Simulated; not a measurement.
The gradient vanishes at this geometry of hydrogen cyanide.

```xyz
3

C     -0.0748     0.2307    -0.3115
N      1.0761    -0.1026     0.1321
H     -1.0011    -0.1281     0.1794
```
Charge 0, spin multiplicity 3.

Question: Is this stationary point a minimum or a saddle point for r2SCANh/def2-TZVP, unrestricted as run? Give the evidence from the Hessian.

Answer: Minimum. Modes (cm⁻¹): 1026, 1663, 2877. At this level the state lies 101.9 kcal/mol above the end found at multiplicity 1. At this point <S²> = 2.01.
